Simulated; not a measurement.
## How the smallest direct gap on the k points sampled of LiTaO₃ (R3c, No. 161) moves with the method

No measured value is used here.

| level (code) | value (eV) |
|---|---|
| LDA | 3.80 |
| PBE+SOC | 3.81 |
| dielectric-dependent PBEsol hybrid | 5.63 |
| HSE06+SOC | 5.32 |
| PBE0 | ___ |

**Question.** Complete the blanks.

**Answer.** 
- PBE0, value (eV): 6.19

Computed values are for a static lattice. Spin–orbit coupling is included only where a level's name says +SOC; with heavier elements it mostly lowers gaps and can invert bands.  The dielectric-dependent PBEsol hybrid took an exact-exchange fraction of 0.198 (1/ε∞ as computed). Values are at the measured cell. Cutoffs and k meshes differ between the levels. The program's density-functional and Hartree–Fock values are scalar-relativistic unless marked +SOC, with PAW data made under PBE.
